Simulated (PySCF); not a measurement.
Stepwise substitution at one centre (B Cl-CH3). Isolated molecules, 0 K electronic values unless said otherwise. Strings in code marks are SMILES.

The HOMO–LUMO gap from two functionals at the same geometries (PBE0-D4/def2-TZVP), both in PySCF: PBE-D3(BJ)/def2-TZVP and PBE0-D4/def2-TZVP. 

| species | PBE-D3(BJ)/def2-TZVP (eV) | PBE0-D4/def2-TZVP (eV) |
|---|---|---|
| 0 of 3 Cl replaced by CH3 | 5.04 | 7.40 |
| 1 of 3 Cl replaced by CH3 (`CB(Cl)Cl`) | 5.33 | 7.72 |
| 2 of 3 Cl replaced by CH3 (`CB(C)Cl`) | 5.22 | 7.61 |
| 3 of 3 Cl replaced by CH3 (`CB(C)C`) | 5.95 | 8.38 |

Over these rows, drawn at random from the members with no instability flagged (it was tested for open shells, ions and some series alone), PBE minus PBE0-D4: mean -2.39 eV, from -2.42 eV to -2.36 eV.
